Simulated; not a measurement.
# CH2ClNO: geometry optimisation

The task: find the minimum of CH2ClNO nearest to the start.

The runs use an electronic-structure code; RKS PBE-D4/def2-SVP.

## 1. The starting structure

SMILES `N=C(O)Cl`, 6 atoms, charge 0, spin multiplicity 1.

Atoms are counted from 1 here; the program's logs count them from 0.

Bond lengths: N1–C2 1.267 Å, N1–H5 1.026 Å, C2–O3 1.341 Å, C2–Cl4 1.768 Å, O3–H6 0.982 Å. Angles: C2–N1–H5 113.0°, N1–C2–O3 123.9°, N1–C2–Cl4 126.8°, O3–C2–Cl4 109.3°, C2–O3–H6 105.0°.

Coordinates:

```mol
CH2ClNO
  3D, bonds by distance, orders not assigned

  6  5  0  0  0  0  0  0  0  0999 V2000
    0.2628    1.0191   -0.2987 N   0  0
   -0.1280   -0.1551   -0.0283 C   0  0
    0.5501   -1.0064    0.7549 O   0  0
   -1.6106   -0.9351   -0.5938 Cl  0  0
   -0.3820    1.5246   -0.9171 H   0  0
    1.3498   -0.5111    1.0368 H   0  0
  1  2  8  0
  1  5  8  0
  2  3  8  0
  2  4  8  0
  3  6  8  0
M  END
```

## 2. Relaxation

input.yaml reads:

```yaml
crystal:
  periodic: [false, false, false]
  atoms:
    - { symbol: "N", position_ang: [0.262769, 1.019148, -0.298749] }
    - { symbol: C, position_ang: [-0.127977, -0.155117, -0.028303] }
    - { symbol: O, position_ang: [0.550089, -1.006416, 0.754884] }
    - { symbol: Cl, position_ang: [-1.610599, -0.935051, -0.5938] }
    - { symbol: H, position_ang: [-0.381957, 1.524633, -0.917143] }
    - { symbol: H, position_ang: [1.349774, -0.511097, 1.03681] }
basis:
  gaussian: { orbitals: def2-SVP }
hamiltonian:
  xc: pbe
  dispersion: d4
output:
  forces: true
relax:
  f_tol: 0.003
  max_steps: 120
```

Command:

```
dft run input.yaml --threads 1 --pin off --max-ram 2048MiB --backend cpu --events-out ev --progress --plain --runs-dir out
```

Log:

```text
Warning: RAYON_NUM_THREADS=1 ignored (pool sized by the plan → 1); use --threads N
The last accepted step is kept in <dir> (removed where the run ends without a failure and the disk answers)
Engine: dft, aarch64-unknown-linux-gnu
Functional definition: PBE
  parameter kappa = 0.804
  parameter beta = 0.06672455060314922
  exchange = pbe_x(kappa = kappa, mu = beta*pi^2/3)
  correlation = pbe_c(beta = beta)
784 factors; their error is unknown
mean field evaluation 1: about -17103.3177 eV, gradient 6.4e1 eV
mean field evaluation 2: about -17055.0007 eV, gradient 1.5e2 eV
mean field evaluation 4: about -17110.8774 eV, gradient 1.8e1 eV
mean field evaluation 8: about -17111.5238 eV, gradient 7.9e-2 eV
mean field evaluation 16: about -17111.4793 eV, gradient 1.1e-5 eV
mean field -17111.47932494 eV, -628.8352666145 hartree, gradient 1.1e-5 eV, S^2 0.000000; 0 other end points of the search recorded, 0 dependent functions left out
the calculation of the forces begins
reference -17111.47934777 eV, -628.8352674531 hartree; 20, 20 occupied and 50, 50 virtual orbitals, 784 factors
relax step   1: F+E_penalty+E_count = -17111.58534456 eV  Δ(F+E_penalty+E_count) = +0.000e0 eV  max|allowed force component| = 9.199e-3 eV/Å  Δτ_max = 0.0000 Å  (27 SCF iters, accepted)
these checks for a lower state are left out or cut short: starts, cluster_reference, orbital_swaps, neighbouring_geometries, increment
784 factors; their error is unknown
mean field -17111.47936480 eV, -628.8352680793 hartree, gradient 1.5e-5 eV, S^2 0.000000; 0 other end points of the search recorded, 0 dependent functions left out
the calculation of the forces begins
reference -17111.47938763 eV, -628.8352689179 hartree; 20, 20 occupied and 50, 50 virtual orbitals, 784 factors
relax step   2: F+E_penalty+E_count = -17111.58538455 eV  Δ(F+E_penalty+E_count) = -3.999e-5 eV  max|allowed force component| = 1.020e-2 eV/Å  Δτ_max = 0.0034 Å  (30 SCF iters, accepted)
these checks for a lower state are left out or cut short: starts, cluster_reference, orbital_swaps, neighbouring_geometries, increment
784 factors; their error is unknown
mean field -17111.47937546 eV, -628.8352684708 hartree, gradient 1.1e-5 eV, S^2 0.000000; 0 other end points of the search recorded, 0 dependent functions left out
the calculation of the forces begins
reference -17111.47939828 eV, -628.8352693095 hartree; 20, 20 occupied and 50, 50 virtual orbitals, 784 factors
relax step   3: F+E_penalty+E_count = -17111.58539535 eV  Δ(F+E_penalty+E_count) = -1.080e-5 eV  max|allowed force component| = 3.959e-3 eV/Å  Δτ_max = 0.0010 Å  (22 SCF iters, accepted)
these checks for a lower state are left out or cut short: starts, cluster_reference, orbital_swaps, neighbouring_geometries, increment
784 factors; their error is unknown
mean field evaluation 32: about -17111.4794 eV, gradient 3.2e-2 eV
mean field -17111.47937745 eV, -628.8352685441 hartree, gradient 8.7e-5 eV, S^2 0.000000; 0 other end points of the search recorded, 0 dependent functions left out
the calculation of the forces begins
reference -17111.47940027 eV, -628.8352693828 hartree; 20, 20 occupied and 50, 50 virtual orbitals, 784 factors
relax step   4: F+E_penalty+E_count = -17111.58539751 eV  Δ(F+E_penalty+E_count) = -2.160e-6 eV  max|allowed force component| = 1.446e-3 eV/Å  Δτ_max = 0.0004 Å  (19 SCF iters, accepted)
784 factors; their error is unknown
mean field -17111.47937745 eV, -628.8352685441 hartree, gradient 8.7e-5 eV, S^2 0.000000; 1 other end points of the search recorded, 0 dependent functions left out
the calculation of the forces begins
reference -17111.47940027 eV, -628.8352693828 hartree; 20, 20 occupied and 50, 50 virtual orbitals, 784 factors
Total energy: -17111.58542033 eV, -628.8391655480 hartree
Atom 0 at     0.263402     1.018618    -0.299865 Å, force    -0.000842     0.000079     0.000403 eV/Å
Atom 1 at    -0.128266    -0.155022    -0.027945 Å, force    -0.001008    -0.001346    -0.000039 eV/Å
Atom 2 at     0.548552    -1.005297     0.757343 Å, force    -0.000549     0.001446     0.000430 eV/Å
Atom 3 at    -1.609904    -0.935554    -0.594906 Å, force     0.001128     0.000357     0.000085 eV/Å
Atom 4 at    -0.382605     1.525215    -0.916000 Å, force     0.000606     0.000178    -0.000178 eV/Å
Atom 5 at     1.350920    -0.511861     1.035072 Å, force     0.000665    -0.000714    -0.000701 eV/Å
Dipole moment:     0.102322     0.096636     0.021137 e Å
```

It took 15 s on 1 thread of Arm Neoverse N1, shared host; peak memory 0.16 GiB.

The steps of the relaxation:

```tsv
step	energy from step 1 (eV)	largest force component (eV/Å)
1	0.0000	0.0092
2	0.0000	0.0102
3	0.0000	0.0040
4	-0.0001	0.0014
```

Bonds that changed most:

```tsv
bond	before (Å)	after (Å)	change (Å)
C2–Cl4	1.768	1.768	-0.000
C2–O3	1.341	1.341	-0.000
O3–H6	0.982	0.982	+0.000
N1–C2	1.267	1.267	+0.000
N1–H5	1.026	1.026	-0.000
```

## 3. Summary of results

| quantity | value |
| --- | --- |
| energy gained | 0.0001 eV |
| root mean square move | 0.002 Å |
| dipole moment | 0.68 D |

What this shows: Bond lengths: N1–C2 1.267 Å, N1–H5 1.026 Å, C2–O3 1.341 Å, C2–Cl4 1.768 Å, O3–H6 0.982 Å. Angles: C2–N1–H5 113.0°, N1–C2–O3 123.9°, N1–C2–Cl4 126.8°, O3–C2–Cl4 109.3°, C2–O3–H6 105.0°. No frequencies were computed here.
